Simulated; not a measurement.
# BFH5Si with multiplicity 2: reaction (atom abstraction by a radical), part 2 of 4

How high is the barrier for the reaction (atom abstraction by a radical)? Relax the two ends, then run a nudged elastic band between them. Meant to form: F2–Si5; to break: B1–F2. The start is a guess near the saddle point, from which both ends are pulled out.

UKS PBE/6-31G*. Earlier steps stand in the parts before.

### Step 4. Pulling towards end B

Springs on the bonds that form and break draw the guess towards this end; the thresholds are loose.

Input file input.yaml:

```yaml
crystal:
  periodic: [false, false, false]
  atoms:
    - { symbol: B, position_ang: [0.0, 0.0, 0.0] }
    - { symbol: F, position_ang: [0.0, 0.0, 1.57] }
    - { symbol: H, position_ang: [1.0305, 0.0, -0.595] }
    - { symbol: H, position_ang: [-1.0305, 0.0, -0.595] }
    - { symbol: Si, position_ang: [0.0, 0.0, 3.46] }
    - { symbol: H, position_ang: [-0.7436, -1.1581, 3.9474] }
    - { symbol: H, position_ang: [1.3747, -0.0649, 3.9474] }
    - { symbol: H, position_ang: [-0.6311, 1.223, 3.9474] }
magnetization:
  spin_polarized: true
  initial_magnetization: 1
basis:
  gaussian: { orbitals: "6-31G*" }
hamiltonian:
  xc: pbe
relax:
  f_tol: 0.15
  max_steps: 25
  restrain:
    - { distance: [1, 4], at: 1.59, k: 30.0 }
    - { distance: [0, 1], at: 2.52, k: 30.0 }
```

The run is started by

```sh
$ dft run input.yaml --threads 1 --pin off --max-ram 2048MiB --backend cpu --events-out ev --progress --plain --runs-dir out
```

Standard output:

```text
Warning: RAYON_NUM_THREADS=1 ignored (pool sized by the plan → 1); use --threads N
The last accepted step is kept in <dir> (removed where the run ends without a failure and the disk answers)
Engine: dft, aarch64-unknown-linux-gnu
Functional definition: PBE
  parameter kappa = 0.804
  parameter beta = 0.06672455060314922
  exchange = pbe_x(kappa = kappa, mu = beta*pi^2/3)
  correlation = pbe_c(beta = beta)
703 factors; their error is unknown
mean field evaluation 1: about -11337.8244 eV, gradient 1.9e1 eV
mean field evaluation 2: about -11334.0510 eV, gradient 3.0e1 eV
mean field evaluation 4: about -11338.6319 eV, gradient 1.5e1 eV
mean field evaluation 8: about -11339.8267 eV, gradient 7.4e0 eV
mean field evaluation 16: about -11340.5082 eV, gradient 1.3e-5 eV
mean field -11340.50819744 eV, -416.7559893835 hartree, gradient 1.3e-5 eV, S^2 0.753300; 3 other end points of the search recorded, 0 dependent functions left out
the calculation of the forces begins
reference -11340.50823604 eV, -416.7559908018 hartree; 17, 16 occupied and 42, 43 virtual orbitals, 703 factors
relax step   1: F+E_penalty+E_count = -11340.50819744 eV  Δ(F+E_penalty+E_count) = +0.000e0 eV  max|allowed force component| = 1.808e0 eV/Å  E_restraint = 14.88750000 eV  max|allowed force component, restraints' pulls added| = 3.569e1 eV/Å  Δτ_max = 0.0000 Å  (109 SCF iters, accepted)
  distance F 1 - Si 4 = 1.8900 Å
  distance B 0 - F 1 = 1.5700 Å
these checks for a lower state are left out or cut short: starts, cluster_reference, orbital_swaps, neighbouring_geometries, increment
703 factors; their error is unknown
mean field evaluation 32: about -11340.5993 eV, gradient 1.4e0 eV
mean field -11340.58934148 eV, -416.7589713720 hartree, gradient 1.1e-5 eV, S^2 0.753539; 1 other end points of the search recorded, 0 dependent functions left out
the calculation of the forces begins
reference -11340.58937906 eV, -416.7589727528 hartree; 17, 16 occupied and 42, 43 virtual orbitals, 703 factors
relax step   2: F+E_penalty+E_count = -11340.58934148 eV  Δ(F+E_penalty+E_count) = -8.114e-2 eV  max|allowed force component| = 1.333e0 eV/Å  E_restraint = 5.54673649 eV  max|allowed force component, restraints' pulls added| = 2.277e1 eV/Å  Δτ_max = 0.1940 Å  (67 SCF iters, accepted)
  distance F 1 - Si 4 = 1.7428 Å
  distance B 0 - F 1 = 1.9314 Å
these checks for a lower state are left out or cut short: starts, cluster_reference, orbital_swaps, neighbouring_geometries, increment
703 factors; their error is unknown
mean field -11340.63670017 eV, -416.7607117717 hartree, gradient 8.5e-6 eV, S^2 0.752928; 0 other end points of the search recorded, 0 dependent functions left out
the calculation of the forces begins
reference -11340.63673684 eV, -416.7607131191 hartree; 17, 16 occupied and 42, 43 virtual orbitals, 703 factors
relax step   3: F+E_penalty+E_count = -11340.63670017 eV  Δ(F+E_penalty+E_count) = -4.736e-2 eV  max|allowed force component| = 3.815e0 eV/Å  E_restraint = 0.71059884 eV  max|allowed force component, restraints' pulls added| = 6.482e0 eV/Å  Δτ_max = 0.1929 Å  (37 SCF iters, accepted)
  distance F 1 - Si 4 = 1.5484 Å
  distance B 0 - F 1 = 2.3064 Å
these checks for a lower state are left out or cut short: starts, cluster_reference, orbital_swaps, neighbouring_geometries, increment
703 factors; their error is unknown
mean field evaluation 64: about -11340.9341 eV, gradient 4.6e-2 eV
mean field -11340.93404003 eV, -416.7716388098 hartree, gradient 5.5e-5 eV, S^2 0.752057; 0 other end points of the search recorded, 0 dependent functions left out
the calculation of the forces begins
reference -11340.93407777 eV, -416.7716401968 hartree; 17, 16 occupied and 42, 43 virtual orbitals, 703 factors
relax step   4: F+E_penalty+E_count = -11340.93404003 eV  Δ(F+E_penalty+E_count) = -2.973e-1 eV  max|allowed force component| = 1.749e0 eV/Å  E_restraint = 0.02937029 eV  max|allowed force component, restraints' pulls added| = 1.132e0 eV/Å  Δτ_max = 0.1944 Å  (35 SCF iters, accepted)
  distance F 1 - Si 4 = 1.5941 Å
  distance B 0 - F 1 = 2.4759 Å
these checks for a lower state are left out or cut short: starts, cluster_reference, orbital_swaps, neighbouring_geometries, increment
703 factors; their error is unknown
mean field -11341.04604517 eV, -416.7757549230 hartree, gradient 1.6e-5 eV, S^2 0.751281; 0 other end points of the search recorded, 0 dependent functions left out
the calculation of the forces begins
reference -11341.04608252 eV, -416.7757562954 hartree; 17, 16 occupied and 42, 43 virtual orbitals, 703 factors
relax step   5: F+E_penalty+E_count = -11341.04604517 eV  Δ(F+E_penalty+E_count) = -1.120e-1 eV  max|allowed force component| = 8.403e-1 eV/Å  E_restraint = 0.01369877 eV  max|allowed force component, restraints' pulls added| = 8.153e-1 eV/Å  Δτ_max = 0.1507 Å  (28 SCF iters, accepted)
  distance F 1 - Si 4 = 1.6130 Å
  distance B 0 - F 1 = 2.5396 Å
these checks for a lower state are left out or cut short: starts, cluster_reference, orbital_swaps, neighbouring_geometries, increment
703 factors; their error is unknown
mean field -11341.05837743 eV, -416.7762081252 hartree, gradient 1.1e-5 eV, S^2 0.751291; 0 other end points of the search recorded, 0 dependent functions left out
the calculation of the forces begins
reference -11341.05841494 eV, -416.7762095037 hartree; 17, 16 occupied and 42, 43 virtual orbitals, 703 factors
relax step   6: F+E_penalty+E_count = -11341.05837743 eV  Δ(F+E_penalty+E_count) = -1.233e-2 eV  max|allowed force component| = 5.031e-1 eV/Å  E_restraint = 0.01828030 eV  max|allowed force component, restraints' pulls added| = 8.029e-1 eV/Å  Δτ_max = 0.1100 Å  (29 SCF iters, accepted)
  distance F 1 - Si 4 = 1.6234 Å
  distance B 0 - F 1 = 2.5099 Å
these checks for a lower state are left out or cut short: starts, cluster_reference, orbital_swaps, neighbouring_geometries, increment
703 factors; their error is unknown
mean field -11341.05782742 eV, -416.7761879125 hartree, gradient 9.8e-6 eV, S^2 0.751284; 0 other end points of the search recorded, 0 dependent functions left out
the calculation of the forces begins
reference -11341.05786490 eV, -416.7761892901 hartree; 17, 16 occupied and 42, 43 virtual orbitals, 703 factors
relax step   7: F+E_penalty+E_count = -11341.05782742 eV  Δ(F+E_penalty+E_count) = +5.500e-4 eV  max|allowed force component| = 8.470e-1 eV/Å  E_restraint = 0.00867383 eV  max|allowed force component, restraints' pulls added| = 3.268e-2 eV/Å  Δτ_max = 0.1093 Å  (29 SCF iters, accepted)
  distance F 1 - Si 4 = 1.6137 Å
  distance B 0 - F 1 = 2.5159 Å
703 factors; their error is unknown
mean field evaluation 96: about -11341.1188 eV, gradient 1.6e-1 eV
mean field -11341.05782742 eV, -416.7761879125 hartree, gradient 1.1e-5 eV, S^2 0.751284; 1 other end points of the search recorded, 0 dependent functions left out
the calculation of the forces begins
reference -11341.05786490 eV, -416.7761892901 hartree; 17, 16 occupied and 42, 43 virtual orbitals, 703 factors
Total energy: -11341.05786490 eV, -416.7761892901 hartree
Atom 0 at     0.000720     0.379589    -0.537494 Å, force     0.002060    -0.032715     0.138934 eV/Å
Atom 1 at    -0.003137    -0.103225     1.931636 Å, force    -0.002907    -0.046472    -0.847044 eV/Å
Atom 2 at     1.080084    -0.135496    -0.670595 Å, force    -0.001780     0.009912    -0.001828 eV/Å
Atom 3 at    -1.078833    -0.134226    -0.673169 Å, force     0.000096     0.009243    -0.002205 eV/Å
Atom 4 at    -0.000066    -0.018257     3.543088 Å, force    -0.002594     0.042374     0.721004 eV/Å
Atom 5 at    -0.763996    -1.185793     4.087999 Å, force     0.005674     0.006772    -0.007171 eV/Å
Atom 6 at     1.414750    -0.062822     4.030300 Å, force     0.002313     0.001098    -0.001610 eV/Å
Atom 7 at    -0.649522     1.260230     3.970434 Å, force    -0.002863     0.009789    -0.000080 eV/Å
Dipole moment:     0.000339    -0.076612     0.390236 e Å
```

It took 26 s on 1 thread of Arm Neoverse V1, shared host; peak memory 0.15 GiB.

Relaxation path:

| step | energy from step 1 (eV) | largest force component (eV/Å) |
| --- | --- | --- |
| 1 | 0.0000 | 1.8084 |
| 2 | -0.0811 | 1.3327 |
| 3 | -0.1285 | 3.8151 |
| 4 | -0.4258 | 1.7494 |
| 5 | -0.5378 | 0.8403 |
| 6 | -0.5502 | 0.5031 |
| 7 | -0.5496 | 0.8470 |

Step 1 is the start. Energies and forces in the table leave out the springs, which the log lists apart; the run stops on the force with the springs' pull added.

After: Bond lengths: B1–H3 1.203 Å, B1–H4 1.203 Å, F2–Si5 1.614 Å, Si5–H6 1.498 Å, Si5–H7 1.497 Å, Si5–H8 1.496 Å. Angles: H3–B1–H4 127.6°, F2–Si5–H6 108.7°, F2–Si5–H7 109.0°, F2–Si5–H8 109.2°, H6–Si5–H7 109.9°, H6–Si5–H8 109.9°, H7–Si5–H8 110.0°.

Pairs that crossed the distance rule for bonds on the way: moved apart B1–F2.

### Step 5. End point B

It starts where the restrained run ended.

Input file input.yaml:

```yaml
crystal:
  periodic: [false, false, false]
  atoms:
    - { symbol: B, position_ang: [0.00072, 0.379589, -0.537494] }
    - { symbol: F, position_ang: [-0.003137, -0.103225, 1.931636] }
    - { symbol: H, position_ang: [1.080084, -0.135496, -0.670595] }
    - { symbol: H, position_ang: [-1.078833, -0.134226, -0.673169] }
    - { symbol: Si, position_ang: [-6.6e-05, -0.018257, 3.543088] }
    - { symbol: H, position_ang: [-0.763996, -1.185793, 4.087999] }
    - { symbol: H, position_ang: [1.41475, -0.062822, 4.0303] }
    - { symbol: H, position_ang: [-0.649522, 1.26023, 3.970434] }
magnetization:
  spin_polarized: true
  initial_magnetization: 1
basis:
  gaussian: { orbitals: "6-31G*" }
hamiltonian:
  xc: pbe
relax:
  f_tol: 0.03
  max_steps: 50
output:
  orbitals: {}
```

The run is started by

```sh
$ dft run input.yaml --threads 1 --pin off --max-ram 2048MiB --backend cpu --events-out ev --progress --plain --runs-dir out
```

Standard output, shortened:

```text
Warning: RAYON_NUM_THREADS=1 ignored (pool sized by the plan → 1); use --threads N
[...]
[... 1 set-up line as earlier in the session ...]
[...]
703 factors; their error is unknown
[...]
mean field -11341.05784771 eV, -416.7761886582 hartree, gradient 6.4e-5 eV, S^2 0.751284; 0 other end points of the search recorded, 0 dependent functions left out
[...]
reference -11341.05788518 eV, -416.7761900351 hartree; 17, 16 occupied and 42, 43 virtual orbitals, 703 factors
[...]
relax step  13: F+E_penalty+E_count = -11342.32255355 eV  Δ(F+E_penalty+E_count) = -2.927e-1 eV  max|allowed force component| = 8.413e-1 eV/Å  Δτ_max = 0.1987 Å  (34 SCF iters, accepted)
[...]
relax step  14: F+E_penalty+E_count = -11342.46894331 eV  Δ(F+E_penalty+E_count) = -1.464e-1 eV  max|allowed force component| = 3.730e-1 eV/Å  Δτ_max = 0.1967 Å  (34 SCF iters, accepted)
[...]
703 factors; their error is unknown
```

### Step 6. More of the same log: end point B relaxed

Output, continued, shortened:

```text
mean field -11342.52026022 eV, -416.8299313266 hartree, gradient 1.3e-5 eV, S^2 0.751843; 0 other end points of the search recorded, 0 dependent functions left out
[...]
reference -11342.52029271 eV, -416.8299325206 hartree; 17, 16 occupied and 42, 43 virtual orbitals, 703 factors
[...]
Atom 4 at     0.044558     0.230802     2.925994 Å, force    -0.000437    -0.000426    -0.001131 eV/Å
Atom 5 at    -0.953987    -0.595659     3.679862 Å, force    -0.000506     0.001395     0.000939 eV/Å
Atom 6 at     1.432710    -0.021056     3.430924 Å, force     0.000088    -0.000818    -0.000025 eV/Å
Atom 7 at    -0.301300     1.685397     2.967995 Å, force     0.001144    -0.000088    -0.000082 eV/Å
Dipole moment:    -0.006902     0.188727     0.300600 e Å
```

Wall time 63 s (1 thread of Arm Neoverse V1, shared host); peak memory 0.15 GiB.

Relaxation path:

| step | energy from step 1 (eV) | largest force component (eV/Å) |
| --- | --- | --- |
| 1 | 0.0000 | 0.8470 |
| 2 | -0.0252 | 0.6021 |
| 3 | -0.0592 | 0.1689 |
| 4 | -0.0632 | 0.3380 |
| 5 | -0.0955 | 0.1584 |
| 6 | -0.1406 | 0.4062 |
| 7 | -0.1911 | 0.5303 |
| 8 | -0.2694 | 0.6104 |
| 9 | -0.4127 | 0.7061 |
| 10 | -0.6067 | 1.0216 |
| 11 | -0.7252 | 1.4888 |
| 12 | -0.9720 | 0.8919 |
| 13 | -1.2647 | 0.8413 |
| 14 | -1.4111 | 0.3730 |
| 15 | -1.4624 | 1.3585 |
| 16 | -1.5340 | 0.3629 |
| 17 | -1.5808 | 0.2424 |
| 18x | -1.5680 | 1.1232 |
| 19 | -1.6015 | 0.1072 |
| 20 | -1.6104 | 0.2154 |
| 21 | -1.6129 | 0.0300 |
| 22x | -1.6129 | 0.0525 |
| 23 | -1.6131 | 0.0067 |

Step 1 is the start. 2 steps were tried and not accepted (marked x).

After: Bond lengths: B1–F2 1.365 Å, B1–H3 1.226 Å, B1–H4 1.222 Å, B1–Si5 2.207 Å, Si5–H6 1.499 Å, Si5–H7 1.498 Å, Si5–H8 1.496 Å. Angles: F2–B1–H3 116.7°, F2–B1–H4 117.2°, F2–B1–Si5 111.5°, H3–B1–H4 122.2°, H3–B1–Si5 87.5°, H4–B1–Si5 91.3°, B1–Si5–H6 109.2°, B1–Si5–H7 109.5°, B1–Si5–H8 103.9°, H6–Si5–H7 110.8°, H6–Si5–H8 111.6°, H7–Si5–H8 111.6°.

Pairs that crossed the distance rule for bonds on the way: came closer B1–F2, B1–Si5; moved apart F2–Si5.

### Step 7. Nudged elastic band

crystal.atoms is end A as relaxed above, and neb.final_atoms is end B, turned to lie on A. With 7 inner images the band has 9 in all. The start path is listed, through a guess of the saddle.

Input file input.yaml:

```yaml
crystal:
  periodic: [false, false, false]
  atoms:
    - { symbol: B, position_ang: [0.117369, 0.158447, -0.408822] }
    - { symbol: F, position_ang: [0.200268, 0.569777, 0.85694] }
    - { symbol: H, position_ang: [1.149747, -0.043353, -0.998189] }
    - { symbol: H, position_ang: [-0.982932, 0.017398, -0.880963] }
    - { symbol: Si, position_ang: [-0.259788, -0.382473, 4.035071] }
    - { symbol: H, position_ang: [-0.547145, -0.982197, 5.3821] }
    - { symbol: H, position_ang: [1.218288, -0.30751, 3.789742] }
    - { symbol: H, position_ang: [-0.895806, 0.96991, 3.906321] }
magnetization:
  spin_polarized: true
  initial_magnetization: 1
basis:
  gaussian: { orbitals: "6-31G*" }
hamiltonian:
  xc: pbe
neb:
  order_check: false
  images: 7
  f_tol: 0.05
  max_iterations: 60
  final_atoms:
    - { symbol: B, position_ang: [0.00875713, -0.06236455, 0.74844962] }
    - { symbol: F, position_ang: [0.55267079, -1.23611943, 0.31443751] }
    - { symbol: H, position_ang: [0.74742984, 0.91617567, 0.75843924] }
    - { symbol: H, position_ang: [-1.20771054, 0.04011756, 0.70242848] }
    - { symbol: Si, position_ang: [-0.01359052, 0.05275824, 2.95269654] }
    - { symbol: H, position_ang: [-0.84576125, -1.06935099, 3.4974989] }
    - { symbol: H, position_ang: [1.39008943, -0.0259233, 3.47119875] }
    - { symbol: H, position_ang: [-0.63188389, 1.3847058, 3.23705096] }
  initial_path:
    images:
      - { positions_ang: [[0.117369, 0.158447, -0.408822], [0.200268, 0.569777, 0.85694], [1.149747, -0.043353, -0.998189], [-0.982932, 0.017398, -0.880963], [-0.259788, -0.382473, 4.035071], [-0.547145, -0.982197, 5.3821], [1.218288, -0.30751, 3.789742], [-0.895806, 0.96991, 3.906321]] }
      - { positions_ang: [[0.0907678, 0.11811254, -0.3066083], [0.15074675, 0.42718884, 1.03520663], [1.12341845, -0.02680653, -0.89595042], [-0.99116116, 0.00545616, -0.81089221], [-0.196938, -0.28630189, 3.89129698], [-0.59150122, -1.0301422, 5.02285295], [1.25491134, -0.23724798, 3.83108294], [-0.84024295, 1.02974005, 3.91521143]] }
      - { positions_ang: [[0.06416659, 0.07777809, -0.2043946], [0.10122549, 0.28460068, 1.21347326], [1.0970899, -0.01026006, -0.79371184], [-0.99939031, -0.00648567, -0.74082141], [-0.13408801, -0.19013079, 3.74752296], [-0.63585744, -1.0780874, 4.66360589], [1.29153468, -0.16698596, 3.87242389], [-0.78467989, 1.08957011, 3.92410185]] }
      - { positions_ang: [[0.03756539, 0.03744363, -0.10218091], [0.05170424, 0.14201252, 1.3917399], [1.07076135, 0.00628641, -0.69147326], [-1.00761947, -0.01842751, -0.67075062], [-0.07123801, -0.09395968, 3.60374893], [-0.68021366, -1.12603259, 4.30435884], [1.32815801, -0.09672394, 3.91376483], [-0.72911684, 1.14940016, 3.93299228]] }
      - { positions_ang: [[0.01096418, -0.00289082, 3.279e-05], [0.00218298, -0.00057564, 1.57000653], [1.0444328, 0.02283288, -0.58923468], [-1.01584862, -0.03036934, -0.60067982], [-0.00838802, 0.00221143, 3.45997491], [-0.72456988, -1.17397779, 3.94511179], [1.36478135, -0.02646192, 3.95510578], [-0.67355379, 1.20923021, 3.9418827]] }
      - { positions_ang: [[0.01041242, -0.01775925, 0.187137], [0.13980493, -0.30946159, 1.25611428], [0.97018206, 0.24616857, -0.2523162], [-1.0638141, -0.01274761, -0.27490275], [-0.00968864, 0.01484813, 3.33315532], [-0.75486772, -1.14782109, 3.83320857], [1.37110837, -0.02632727, 3.83412902], [-0.66313631, 1.25309911, 3.76567477]] }
      - { positions_ang: [[0.00986065, -0.03262769, 0.37424121], [0.27742689, -0.61834753, 0.94222202], [0.89593132, 0.46950427, 0.08460228], [-1.11177958, 0.00487411, 0.05087433], [-0.01098927, 0.02748483, 3.20633572], [-0.78516556, -1.12166439, 3.72130535], [1.37743539, -0.02619261, 3.71315227], [-0.65271884, 1.29696801, 3.58946683]] }
      - { positions_ang: [[0.00930889, -0.04749612, 0.56134541], [0.41504884, -0.92723348, 0.62832977], [0.82168058, 0.69283997, 0.42152076], [-1.15974506, 0.02249584, 0.3766514], [-0.01228989, 0.04012153, 3.07951613], [-0.81546341, -1.09550769, 3.60940213], [1.38376241, -0.02605796, 3.59217551], [-0.64230137, 1.34083691, 3.41325889]] }
      - { positions_ang: [[0.00875713, -0.06236455, 0.74844962], [0.55267079, -1.23611943, 0.31443751], [0.74742984, 0.91617567, 0.75843924], [-1.20771054, 0.04011756, 0.70242848], [-0.01359052, 0.05275824, 2.95269654], [-0.84576125, -1.06935099, 3.4974989], [1.39008943, -0.0259233, 3.47119875], [-0.63188389, 1.3847058, 3.23705096]] }
```

The run is started by

```sh
$ dft run input.yaml --threads 1 --pin off --max-ram 2048MiB --backend cpu --events-out ev --progress --plain --runs-dir out
```

Standard output, shortened:

```text
Warning: RAYON_NUM_THREADS=1 ignored (pool sized by the plan → 1); use --threads N
[...]
[... 1 set-up line as earlier in the session ...]
[...]
703 factors; their error is unknown
[...]
mean field -11342.28951981 eV, -416.8214517731 hartree, gradient 5.8e-5 eV, S^2 0.752114; 0 other end points of the search recorded, 0 dependent functions left out
[...]
reference -11342.28955884 eV, -416.8214532073 hartree; 17, 16 occupied and 42, 43 virtual orbitals, 703 factors
703 factors; their error is unknown
[...]
Atom 4 at    -0.090497    -0.019960     4.207212 Å, force    -0.003017     0.002232     0.000494 eV/Å
Atom 5 at    -0.861223    -1.170515     4.787846 Å, force    -0.000159    -0.001670     0.004489 eV/Å
Atom 6 at     1.364146    -0.117936     4.567064 Å, force    -0.002667     0.000151    -0.007076 eV/Å
Atom 7 at    -0.664334     1.290155     4.665711 Å, force     0.001950    -0.001289     0.000166 eV/Å
Dipole moment:    -0.006841     0.004595    -0.111954 e Å
this run last wrote the band of iteration 31 to <dir>; this run last wrote the band within `neb.f_tol` of iteration 30 to <dir>
```

Run time: 8.5 min. Hardware: 1 thread of Arm Neoverse V1, shared host; peak memory 0.13 GiB.

[end of part 2 of 4]
